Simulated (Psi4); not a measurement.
**CH7AlSi (SMILES [CH3][AlH][SiH3]): wB97X/cc-pVDZ**

What is the vertical singlet–triplet gap of CH7AlSi at wB97X/cc-pVDZ? 

The calculation is run with Psi4 1.11.

2 further runs of the same task are left out: 2 set aside as unsound or not needed. Runs told in other sessions of the task aren't counted.

## 1. The structure to begin with

CH7AlSi has 10 atoms, charge 0, and is taken as a singlet. SMILES: `[CH3][AlH][SiH3]`. Geometry: relaxed at PBE0-D4/def2-TZVP.

Bond lengths: C1–Al2 1.953 Å, Al2–Si3 2.461 Å, C1–H4 1.096 Å, C1–H5 1.092 Å, C1–H6 1.096 Å, Al2–H7 1.593 Å, Si3–H8 1.494 Å, Si3–H9 1.494 Å, Si3–H10 1.490 Å. Some angles: C1–Al2–Si3 120.6°, C1–Al2–H7 118.9°, Si3–Al2–H7 120.4°, Al2–C1–H4 110.5°, Al2–C1–H5 113.7°, Al2–C1–H6 110.2°, Al2–Si3–H8 110.9°, Al2–Si3–H9 110.7°, Al2–Si3–H10 114.1°, H4–C1–H5 108.0°.

## 2. A single-point energy at wB97X/cc-pVDZ

File ch7alsi.dat:

```
memory 2200 mb

molecule geom {
  C
  Al 1 1.952969
  Si 2 2.461058 1 120.62121
  H 1 1.09562 2 110.45658 3 -123.21111
  H 1 1.091829 4 108.03769 2 -124.98245
  H 1 1.095844 5 107.92987 4 114.42292
  H 2 1.592747 1 118.94698 5 178.70084
  H 3 1.493681 2 110.93412 7 -121.81422
  H 3 1.493828 8 106.27616 2 120.42919
  H 3 1.490334 8 107.20481 9 114.36293
  units angstrom
  symmetry c1
}

set {
  basis                cc-pVDZ
  puream               true
  e_convergence        1e-09
  d_convergence        1e-08
  scf_type             pk
  dft_radial_points    99
  dft_spherical_points 590
}

result, w = energy("wb97x", return_wfn=True)
print_variables()
```

Started as:

```sh
$ psi4 ch7alsi.dat ch7alsi.out -n 1
```

ch7alsi.out:

```text
[...]
  Running in c1 symmetry.
[...]
  Nuclear repulsion =  127.815672045341344
[...]
  Multiplicity = 1
[...]
  Nalpha       = 20
  Nbeta        = 20
[...]
    Number of basis functions: 85
[...]
   @RKS iter   1:  -574.05143328030374   -7.90469e-01   5.84670e-03 DIIS/ADIIS
[...]
   @RKS iter  10:  -574.19207772855702   -1.42109e-11   6.86740e-09 DIIS
[...]
    Orbital Energies [Eh]
    ---------------------
    Doubly Occupied:
       1A    -66.115980     2A    -56.063191     3A    -10.246431
       4A     -5.367248     5A     -4.243784     6A     -3.723101
       7A     -3.722988     8A     -3.721937     9A     -2.799038
      10A     -2.790605    11A     -2.789783    12A     -0.809337
      13A     -0.653227    14A     -0.507580    15A     -0.500128
      16A     -0.497901    17A     -0.440794    18A     -0.439963
      19A     -0.387768    20A     -0.350823
[...]
  @RKS Final Energy:  -574.19207772855702
   => Energetics <=
    Nuclear Repulsion Energy =            127.8156720453413442
    One-Electron Energy =               -1048.0819027031488986
    Two-Electron Energy =                 381.0580055697089392
    DFT Exchange-Correlation Energy =     -34.9838526404584300
    Empirical Dispersion Energy =           0.0000000000000000
    VV10 Nonlocal Energy =                  0.0000000000000000
    Total Energy =                       -574.1920777285570239
[...]
 Multipole Moments:
 ------------------------------------------------------------------------------------
     Multipole            Electronic (a.u.)      Nuclear  (a.u.)        Total (a.u.)
 ------------------------------------------------------------------------------------
 L = 1.  Multiply by 2.5417464519 to convert [e a0] to [Debye]
 Dipole X            :          0.0171575           -0.0150162            0.0021413
 Dipole Y            :          1.1922886           -0.9957241            0.1965645
 Dipole Z            :          1.9740765           -2.3658568           -0.3917802
 Magnitude           :                                                    0.4383309
[...]
```

Wall time 20 s (1 thread of Intel Xeon 6975P-C (Granite Rapids), shared host); peak memory 1.6 GiB.

## 3. The triplet

File ch7alsi.xyz:

```xyz
10
CH7AlSi
C     -1.428400     0.967200    -0.792400
Al     0.409100     0.309500    -0.720900
Si     1.161700    -1.107300     1.145400
H     -1.909200     0.659300    -1.727500
H     -2.050600     0.624100     0.036600
H     -1.438000     2.063000    -0.790400
H      1.416900     0.709200    -1.887700
H      0.334900    -2.347600     1.241000
H      1.000200    -0.395000     2.448500
H      2.586600    -1.533600     1.050400
```

File ch7alsi.py:

```python
import psi4

psi4.set_memory(2200000000)
psi4.set_num_threads(1)
psi4.set_output_file('psi4.out', False)

with open('ch7alsi.xyz') as f:
    atoms = ''.join(f.readlines()[2:])
molecule = psi4.geometry('0 3\n' + atoms + 'symmetry c1')

options = {'reference': 'uks', 'puream': True, 'e_convergence': 1e-09, 'd_convergence': 1e-08, 'scf_type': 'pk', 'dft_radial_points': 99, 'dft_spherical_points': 590, 'maxiter': 100}
psi4.set_options(options)

e_tot, wfn = psi4.energy('wb97x/cc-pVDZ', return_wfn=True)
psi4.oeprop(wfn, 'QUADRUPOLE', 'WIBERG_LOWDIN_INDICES', 'LOWDIN_CHARGES')
print('E =', round(e_tot, 9))
```

Started as:

```sh
$ python ch7alsi.py
```

psi4.out:

```text
[...]
  Running in c1 symmetry.
[...]
  Nuclear repulsion =  127.815678252016326
[...]
  Multiplicity = 3
[...]
  Nalpha       = 21
  Nbeta        = 19
[...]
    Number of basis functions: 85
[...]
   @UKS iter   1:  -573.89265081305291   -6.31686e-01   5.90142e-03 ADIIS/DIIS
[...]
   @UKS iter  16:  -574.04532682924935   -7.84439e-12   6.31309e-09 DIIS
[...]
   @S^2 Observed:                2.003401796E+00
[...]
    Orbital Energies [Eh]
    ---------------------
    Alpha Occupied:
       1A    -66.193316     2A    -56.045181     3A    -10.252685
       4A     -5.439507     5A     -4.228513     6A     -3.799946
       7A     -3.793658     8A     -3.793083     9A     -2.781483
      10A     -2.778963    11A     -2.774502    12A     -0.810321
      13A     -0.711026    14A     -0.527569    15A     -0.505597
      16A     -0.499998    17A     -0.484689    18A     -0.484349
      19A     -0.405748    20A     -0.389524    21A     -0.206795
    Alpha Virtual:
      22A      0.065658    23A      0.077753    24A      0.109510
      25A      0.130551    26A      0.139754    27A      0.190799
[...]
  @UKS Final Energy:  -574.04532682924935
   => Energetics <=
    Nuclear Repulsion Energy =            127.8156782520163262
    One-Electron Energy =               -1047.1361729588022627
    Two-Electron Energy =                 380.2148052814690686
    DFT Exchange-Correlation Energy =     -34.9396374039325934
    Empirical Dispersion Energy =           0.0000000000000000
    VV10 Nonlocal Energy =                  0.0000000000000000
    Total Energy =                       -574.0453268292493476
  UHF NO Occupations:
  HONO-2 :   19  A 1.9992780
  HONO-1 :   20  A 1.0000000
[...]
 Multipole Moments:
 ------------------------------------------------------------------------------------
     Multipole            Electronic (a.u.)      Nuclear  (a.u.)        Total (a.u.)
 ------------------------------------------------------------------------------------
 L = 1.  Multiply by 2.5417464519 to convert [e a0] to [Debye]
 Dipole X            :          2.3152422           -2.4225707           -0.1073284
 Dipole Y            :         -0.7237384            0.3413707           -0.3823677
 Dipole Z            :         -0.0993094            0.7769082            0.6775988
 Magnitude           :                                                    0.7854073
 L = 2.  Multiply by 1.3450342976 to convert [e a0^2] to [Debye ang]
 Quadrupole XX       :       -202.0387584          174.5777510          -27.4610074
 Quadrupole XY       :        114.0779980         -115.6920907           -1.6140927
[...]
```

The script printed:

```text
E = -574.045326829
```

Wall time 32 s (1 thread of Intel Xeon 6975P-C (Granite Rapids), shared host); peak memory 1.6 GiB.

## 4. Results

Level: wB97X/cc-pVDZ.

```
                                        quantity          value
                           singlet: total energy  -574.19208 Eh
                          singlet: dipole moment         1.11 D
                            singlet: HOMO energy       -9.55 eV
                            singlet: LUMO energy        0.22 eV
                          singlet: HOMO–LUMO gap        9.77 eV
                           triplet: total energy  -574.04533 Eh
                          triplet: dipole moment         2.00 D
     triplet: HOMO energy (highest over α and β)       -5.63 eV
      triplet: LUMO energy (lowest over α and β)       -3.61 eV
                                   triplet: ⟨S²⟩          2.003
vertical energy of the triplet above the singlet       3.993 eV
```

At this shape the triplet lies 3.99 eV (385 kJ/mol) above the singlet.
